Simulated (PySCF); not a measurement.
**Predicted spectroscopic data**

PySCF calculation with shielding tensors at PBE0/pcSseg-1 (GIAO), structure optimised with PBE0-D3(BJ)/def2-SVP and B3LYP/pcJ-1 coupling constants (spin–dipole term left out of most H,H and C,H couplings); rapidly exchanging positions averaged, gas phase, no relativistic terms, one conformer.

Scale: ¹H (σ = 31.27 ppm) and ¹³C (σ = 184.41 ppm) vs TMS (reference shieldings calculated alike). Multiplet labels drop J under 1 Hz and among equivalent protons, and merge close values. Unscaled 3J(H,H) run several per cent high. One-bond C–F couplings are unscaled and too large by tens of Hz. Shifts are as computed. Against solution values, carbons near 30 ppm lie about +2 ppm off and those near 130 ppm about +5 ppm. Of 1211 compounds with measured shifts, 218 miss one by over three times the rms of a fit or turn the order of signals round; such compounds aren't used in these exercises. OH and NH positions are gas-phase values without hydrogen bonding to other molecules.

**1.** `CC1=C(F)[C@@H]1O`, C₄H₅FO. ¹H NMR (600 MHz, computed): δ 4.26 (dq, J = 2.7, 1.1 Hz, 1H), 1.99 (dd, J = 9.3, 1.1 Hz, 3H), 1.05 (br s, 1H). ¹³C{¹H} NMR (computed): δ 148.4 (C, d, J = 516.1 Hz), 100.7 (C, d, J = 35.4 Hz), 59.9 (CH, d, J = 11.9 Hz), 7.9 (CH3).

**2.** SMILES F[C@@H]1C=COC1, C₄H₅FO. ¹H NMR (600 MHz, computed): δ 6.65 (ddt, J = 4.5, 3.3, 1.0 Hz, 1H), 5.51 (m, 1H), 5.43 (td, J = 3.2, 2.4 Hz, 1H), 4.48 (ddd, J = 33.4, 13.9, 1.0 Hz, 1H), 4.02 (m, 1H). ¹³C{¹H} NMR (computed): δ 161.8 (CH, d, J = 9.8 Hz), 103.7 (CH, d, J = 17.0 Hz), 93.8 (CH, d, J = 246.5 Hz), 77.9 (CH2, d, J = 24.2 Hz).

**3.** SMILES C=C(C=O)CF, C₄H₅FO. ¹H NMR (600 MHz, computed): δ 9.55 (d, J = 5.0 Hz, 1H), 6.78 (tdd, J = 3.3, 2.1, 1.5 Hz, 1H), 6.27 (dtd, J = 5.6, 3.2, 1.5 Hz, 1H), 5.19 (dt, J = 54.4, 3.3 Hz, 2H). ¹³C{¹H} NMR (computed): δ 195.3 (d, J = 4.3 Hz), 154.5 (d, J = 12.4 Hz), 139.8 (d, J = 13.2 Hz), 82.4 (d, J = 237.6 Hz).

Wall time of the runs with 11 atoms in the input: PBE0/pcSseg-1 NMR shielding (3 runs), 8.7 to 10 s each; B3LYP/pcJ-1 indirect spin-spin coupling (3 runs), 21 to 24 s each. They ran on one thread of Arm Neoverse V1 (where recorded). The times give a sense of scale, and aren't a controlled comparison. Some hosts were shared, so the times are rough.
